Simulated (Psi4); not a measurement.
# C3H6O3 (1,3,5-trioxane) at revPBE/def2-SVP

Aim: the vertical ionisation energy of C3H6O3 (1,3,5-trioxane) at revPBE/def2-SVP, from 2 runs. 

Program for the calculation: Psi4 1.11.

1 further run of the same task is left out (set aside as unsound or not needed).

### Step 1. Starting point

C3H6O3 has 12 atoms, charge 0, and is taken as a singlet. As SMILES, `C1OCOCO1`. The shape is that of a PBE0-D4/def2-TZVP optimisation. The six-membered ring is boat-like, not the chair, which as a rule lies lower.

Bond lengths: C1–O2 1.406 Å, O2–C3 1.406 Å, C3–O4 1.398 Å, O4–C5 1.404 Å, C1–O6 1.398 Å, C5–O6 1.404 Å, C1–H7 1.100 Å, C1–H8 1.090 Å, C3–H9 1.090 Å, C3–H10 1.100 Å, C5–H11 1.097 Å, C5–H12 1.097 Å. Some angles: C1–O2–C3 110.4°, O2–C1–O6 110.7°, O2–C3–O4 110.7°, C3–O4–C5 110.4°, O4–C5–O6 110.9°, C1–O6–C5 110.4°, O2–C1–H7 109.9°, O2–C1–H8 108.0°, O6–C1–H7 110.3°, O6–C1–H8 107.8°.

### Step 2. A single-point energy at revPBE/def2-SVP

Input file c3h6o3.xyz:

```xyz
12
C3H6O3
C     -0.908600    -0.603100     0.776800
O      0.282700    -0.252400     1.436900
C      1.174400     0.367100     0.543000
O      1.015900    -0.147200    -0.747600
C     -0.237900     0.214400    -1.266900
O     -1.194600     0.309800    -0.243100
H     -0.823100    -1.619600     0.365200
H     -1.720800    -0.556600     1.501700
H      2.189000     0.139800     0.869000
H      1.009000     1.454600     0.542700
H     -0.501500    -0.561900    -1.995500
H     -0.207400     1.199600    -1.748200
```

Input file calc.py:

```python
import psi4

psi4.set_memory('1600 MB')
psi4.set_num_threads(1)
psi4.core.set_output_file('output.dat', False)

with open('c3h6o3.xyz') as f:
    atoms = ''.join(f.readlines()[2:])
geom = psi4.geometry('0 1\n' + atoms + 'symmetry c1')

psi4.set_options({
    'basis': 'def2-SVP',
    'puream': True,
    'e_convergence': 1e-09,
    'd_convergence': 1e-08,
    'scf_type': 'pk',
    'dft_radial_points': 99,
    'dft_spherical_points': 590,
})

e_tot, wfn = psi4.energy("REVPBE", return_wfn=True)
psi4.oeprop(wfn, "MULLIKEN_CHARGES", "WIBERG_LOWDIN_INDICES", "DIPOLE")
print('E =', round(e_tot, 9))
```

On the command line:

```console
$ python calc.py
```

output.dat:

```text
[...]
  Running in c1 symmetry.
[...]
  Nuclear repulsion =  272.881803250496944
[...]
  Multiplicity = 1
[...]
  Nalpha       = 24
  Nbeta        = 24
[...]
    Number of basis functions: 114
[...]
   @RKS iter   1:  -342.94297173056390    3.71307e-02   6.31949e-03 ADIIS/DIIS
[...]
   @RKS iter  11:  -343.19351777566675   -8.31051e-11   7.80816e-09 DIIS
[...]
    Orbital Energies [Eh]
    ---------------------
    Doubly Occupied:
       1A    -18.790098     2A    -18.790038     3A    -18.774422
       4A    -10.007120     5A    -10.001759     6A    -10.001728
       7A     -1.029788     8A     -0.932696     9A     -0.925484
      10A     -0.654390    11A     -0.651763    12A     -0.515036
      13A     -0.505574    14A     -0.486113    15A     -0.461794
      16A     -0.406157    17A     -0.405399    18A     -0.378301
      19A     -0.350976    20A     -0.316962    21A     -0.300366
      22A     -0.249524    23A     -0.226703    24A     -0.211629
[...]
  @RKS Final Energy:  -343.19351777566675
   => Energetics <=
    Nuclear Repulsion Energy =            272.8818032504969437
    One-Electron Energy =               -1009.5493645069757349
    Two-Electron Energy =                 437.6998952217728629
    DFT Exchange-Correlation Energy =     -44.2258517409607563
    Empirical Dispersion Energy =           0.0000000000000000
    VV10 Nonlocal Energy =                  0.0000000000000000
    Total Energy =                       -343.1935177756667485
[...]
 Multipole Moments:
 ------------------------------------------------------------------------------------
     Multipole            Electronic (a.u.)      Nuclear  (a.u.)        Total (a.u.)
 ------------------------------------------------------------------------------------
 L = 1.  Multiply by 2.5417464519 to convert [e a0] to [Debye]
 Dipole X            :          0.1202577           -0.1725782           -0.0523204
 Dipole Y            :         -0.1077153            0.1546465            0.0469312
 Dipole Z            :          0.6205273           -0.8913038           -0.2707765
 Magnitude           :                                                    0.2797496
[...]
  Mulliken Charges: (a.u.)
   Center  Symbol    Alpha    Beta     Spin     Total
       1     C     2.82776  2.82776  0.00000  0.34448
       2     O     4.18423  4.18423  0.00000 -0.36846
       3     C     2.82782  2.82782  0.00000  0.34436
       4     O     4.18511  4.18511  0.00000 -0.37022
       5     C     2.81117  2.81117  0.00000  0.37765
       6     O     4.18516  4.18516  0.00000 -0.37032
       7     H     0.50220  0.50220  0.00000 -0.00440
       8     H     0.48984  0.48984  0.00000  0.02032
       9     H     0.48984  0.48984  0.00000  0.02033
      10     H     0.50219  0.50219  0.00000 -0.00437
      11     H     0.49734  0.49734  0.00000  0.00531
[...]
```

On the terminal:

```text
E = -343.193517776
```

It took 39 s on 1 thread of Intel Xeon Platinum 8375C at 2.90GHz (Ice Lake), shared host; peak memory 0.69 GiB.

### Step 3. The doublet cation: energy and gradient at U-revPBE/def2-SVP

Input file c3h6o3.json:

```json
{
  "schema_name": "qcschema_input",
  "schema_version": 1,
  "molecule": {
    "schema_name": "qcschema_molecule",
    "schema_version": 2,
    "symbols": ["C", "O", "C", "O", "C", "O", "H", "H", "H", "H", "H", "H"],
    "geometry": [-1.71700516, -1.13969383, 1.46793925, 0.53422558, -0.47696687, 2.71534747, 2.21929436, 0.69371846, 1.02612129, 1.91977277, -0.27816769, -1.41275925, -0.44956585, 0.40515728, -2.39409403, -2.25746683, 0.58543715, -0.45939242, -1.55543357, -3.06060043, 0.69012798, -3.25184072, -1.05182156, 2.83780172, 4.13661049, 0.26418371, 1.642172, 1.90673366, 2.74879562, 1.02555437, -0.94769765, -1.06183711, -3.77094848, -0.3919292, 2.26691546, -3.30361921],
    "molecular_charge": 1,
    "molecular_multiplicity": 2,
    "fix_symmetry": "c1",
    "fix_com": true,
    "fix_orientation": true
  },
  "driver": "gradient",
  "model": {
    "method": "revpbe",
    "basis": "def2-SVP"
  },
  "keywords": {
    "reference": "uks",
    "puream": true,
    "e_convergence": 1e-09,
    "d_convergence": 1e-08,
    "scf_type": "pk",
    "dft_radial_points": 99,
    "dft_spherical_points": 590,
    "maxiter": 100,
    "scf_properties": ["QUADRUPOLE", "DIPOLE", "LOWDIN_CHARGES"]
  }
}
```

On the command line:

```console
$ psi4 --qcschema c3h6o3.json -n 1 --memory 1600MB
```

stdout, shortened:

```text
[...]
  Running in c1 symmetry.
[...]
  Nuclear repulsion =  272.881803245325557
[...]
  Multiplicity = 2
[...]
  Nalpha       = 24
  Nbeta        = 23
[...]
    Number of basis functions: 114
[...]
   @UKS iter   1:  -342.73152765531916    2.48575e-01   4.52353e-03 DIIS/ADIIS
[...]
   @UKS iter  18:  -342.85848589377116   -7.38964e-13   8.19332e-10 DIIS
[...]
   @S^2 Observed:                7.514666794E-01
[...]
  @UKS Final Energy:  -342.85848589377116
   => Energetics <=
    Nuclear Repulsion Energy =            272.8818032453255569
    One-Electron Energy =                -997.5257160179016864
    Two-Electron Energy =                 425.6183327711867719
    DFT Exchange-Correlation Energy =     -43.8329058923817385
    Empirical Dispersion Energy =           0.0000000000000000
    VV10 Nonlocal Energy =                  0.0000000000000000
    Total Energy =                       -342.8584858937711601
[...]
 Multipole Moments:
[...]
  -Total Gradient:
     Atom            X                  Y                   Z
    ------   -----------------  -----------------  -----------------
       1        0.005167715311    -0.030590184295    -0.017420247733
       2       -0.001588228092     0.001429858903    -0.008371856503
       3       -0.009286895673     0.034204250364    -0.003529747682
       4        0.001222307432    -0.017293508325     0.009676969505
       5       -0.000266550334     0.000181276713    -0.001359795286
       6        0.003452065298     0.013139107639     0.014469222682
       7       -0.003222263448     0.016587475448     0.005623010000
       8        0.009628468401     0.004281449266    -0.011057230903
       9       -0.013198351290    -0.001078647168    -0.007567480204
      10        0.004014884315    -0.017266816516    -0.001615603179
      11        0.005967811395     0.006926367421     0.011350181984
      12       -0.001887711707    -0.010523704194     0.009817893111
[...]
```

Run time: 1.7 min. Hardware: 1 thread of Intel Xeon Platinum 8375C at 2.90GHz (Ice Lake), shared host; peak memory 0.69 GiB.

### Step 4. Outcome

At revPBE/def2-SVP:

| quantity | value |
| --- | --- |
| singlet C3H6O3: total energy | -343.19352 Eh |
| singlet C3H6O3: dipole moment | 0.71 D |
| singlet C3H6O3: HOMO energy | -5.76 eV |
| singlet C3H6O3: LUMO energy | 1.23 eV |
| singlet C3H6O3: HOMO–LUMO gap | 6.99 eV |
| doublet cation: total energy | -342.85849 Eh |
| doublet cation: HOMO energy (highest over α and β) | -12.78 eV |
| doublet cation: LUMO energy (lowest over α and β) | -12.43 eV |
| doublet cation: ⟨S²⟩ | 0.751 |
| doublet cation: largest force on an atom | 1.832 eV/Å |
| vertical ionisation energy (to the doublet cation) | 9.117 eV |

Removing an electron at fixed nuclei costs 9.12 eV (210 kcal/mol). −ε(HOMO) before ionisation, 5.76 eV, is 3.36 eV below this ionisation energy.
